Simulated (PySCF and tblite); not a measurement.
The numbers below are computed, except where a source is named.
C₄H₈, numbered as in [CH2:1]=[CH:2][CH2:3][CH3:4].

Conformers came from 90 starts (ETKDG and KDG, MMFF94s, GFN2-xTB); geometries are PBE0-D3(BJ)/def2-SVP. Energies: PBE0-D3(BJ)/def2-TZVP, with GFN2-xTB thermal terms (modes under about 100 cm⁻¹ blended into free rotors). Symmetry numbers and mirror images are counted. Conformers within 4 kcal/mol (GFN2-xTB free energy) were kept, 5 at most. Run with PySCF (density fitting) and tblite.

Rotational constants are equilibrium values for the commonest isotopes; dipoles come from the energy level named.

Torsions listed: C1–C2–C3–C4. Of a mirror pair one member is shown.

```json
{"conformer": "1", "shape": "-120°", "symmetry": "C1 (pair)"}
{"conformer": "2", "shape": "0°", "symmetry": "Cs"}
```

Give the rotational constants and dipole components, as needed to look for these species in a jet-cooled rotational spectrum.


```json
{"conformer": "1", "A (MHz)": "22811", "B (MHz)": "4140", "C (MHz)": "4043", "abs μa (D)": "0.40", "abs μb (D)": "0.08", "abs μc (D)": "0.09", "κ": "-0.99", "Ic−Ia−Ib (u Å²)": "-19.2"}
{"conformer": "2", "A (MHz)": "15448", "B (MHz)": "5557", "C (MHz)": "4305", "abs μa (D)": "0.41", "abs μb (D)": "0.30", "abs μc (D)": "0.00", "κ": "-0.78", "Ic−Ia−Ib (u Å²)": "-6.3"}
```

Which type of transition is strongest for conformer 1?

a-type, since that component is clearly the largest; the top is near-prolate.

Cost: the run behind this (12 atoms in its input) took 19 s of wall time on one thread of Arm Neoverse V1. The host was shared with other jobs, which can slow a run.
